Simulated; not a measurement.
Input (CCSD(T)/aug-cc-pVDZ):

Input:
```yaml
crystal:
  periodic: [false, false, false]
  atoms:
    - {symbol: C, position_ang: [-0.55605097, 0.18033122, 0.03102555]}
    - {symbol: N, position_ang: [0.60071743, -0.32134114, -0.04481058]}
    - {symbol: H, position_ang: [-1.42101256, -0.48252082, -0.00491200]}
    - {symbol: H, position_ang: [-0.76996694, 1.24934935, 0.13218350]}
    - {symbol: H, position_ang: [1.32226330, 0.40057215, 0.00024922]}
basis:
  gaussian:
    orbitals: aug-cc-pVDZ
magnetization: {spin_polarized: false}
correlation: {method: ccsd_t, electrons: outside_noble_gas}
output: {forces: true}
```

Output:

```
Functional definition: HF
integrals: 0.05 GiB planned
719 factors; integrals over basis functions are off by at most 7.5e-4 eV
mean field: 0.14 GiB planned
mean field evaluation 1: about -2557.2730 eV, gradient 2.8e1 eV
mean field evaluation 2: about -2557.2743 eV, gradient 2.8e1 eV
mean field evaluation 4: about -2559.1301 eV, gradient 2.8e0 eV
mean field evaluation 8: about -2559.1593 eV, gradient 6.2e-4 eV
mean field evaluation 16: about -2559.1577 eV, gradient 2.5e-1 eV
mean field -2559.15925302 eV, -94.0473678881 hartree, gradient 2.9e-6 eV, S^2 0.000000; 0 other end points of the search recorded, 0 dependent functions left out
2 core orbitals not correlated
reference -2559.15925302 eV, -94.0473678881 hartree; 6, 6 occupied and 65, 65 virtual orbitals, 719 factors
densities: 0.24 GiB planned
second order -8.55820195 eV of doubles, -0.00000000 eV of singles
coupled cluster: 0.17 GiB planned
cycle   1  -8.83589113 eV  change   -2.8e-1 eV  update   6.8e-2
cycle   2  -9.09698962 eV  change   -2.6e-1 eV  update   2.2e-2
cycle   3  -9.15718052 eV  change   -6.0e-2 eV  update   1.1e-2
cycle   4  -9.15502872 eV  change    2.2e-3 eV  update   2.9e-3
cycle   5  -9.15600566 eV  change   -9.8e-4 eV  update   1.0e-3
cycle   6  -9.15620118 eV  change   -2.0e-4 eV  update   2.7e-4
cycle   7  -9.15611924 eV  change    8.2e-5 eV  update   9.4e-5
cycle   8  -9.15612982 eV  change   -1.1e-5 eV  update   3.2e-5
cycle   9  -9.15613151 eV  change   -1.7e-6 eV  update   1.1e-5
cycle  10  -9.15612687 eV  change    4.6e-6 eV  update   3.5e-6
perturbative correction -0.33406787 eV, -0.0122767677 hartree
the calculation of the forces begins
Total energy: -2568.64944776 eV, -94.3961261120 hartree
Atom 0 at    -0.556051     0.180331     0.031026 Å, force    -1.421495     0.672779     0.098216 eV/Å
Atom 1 at     0.600717    -0.321341    -0.044811 Å, force     1.581009    -1.124365    -0.142805 eV/Å
Atom 2 at    -1.421013    -0.482521    -0.004912 Å, force    -0.316942    -0.263152    -0.014977 eV/Å
Atom 3 at    -0.769967     1.249349     0.132184 Å, force    -0.057815     0.414366     0.038536 eV/Å
Atom 4 at     1.322263     0.400572     0.000249 Å, force     0.215244     0.300371     0.021030 eV/Å
Dipole moment:    -0.162827     0.380817     0.038361 e Å
```
